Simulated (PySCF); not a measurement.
Donors bound to In(H)3. Gas-phase values, no solvent. One relaxed conformer stands for each flexible species; it need not be the lowest. Strings in code marks are SMILES.

All values below come from PBE-D3(BJ)/def2-TZVP // PBE0-D4/def2-SVP (PySCF). Excitations are Tamm–Dancoff values on a coarser integration grid. The basis has no diffuse functions, so Rydberg states are missing or too high.

| species | HOMO (eV) | S1 excitation (TDA) (eV) | S1 oscillator strength |
|---|---|---|---|
| free Lewis acid (`[InH3]`) | -6.99 | – | – |
| free base NCH (`C#N`) | -9.00 | (withheld) | 0.000 |
| adduct with CH3CN ([In(H)3(CH3CN)]) | -5.97 | 4.52 | 0.000 |
| adduct with H2S ([In(H)3(H2S)]) | -6.44 | (withheld) | 0.000 |

Question: Some entries are withheld; supply them.

Answer: 
- free base NCH (`C#N`), S1 excitation (TDA) (eV): 8.07
- adduct with H2S ([In(H)3(H2S)]), S1 excitation (TDA) (eV): 4.98
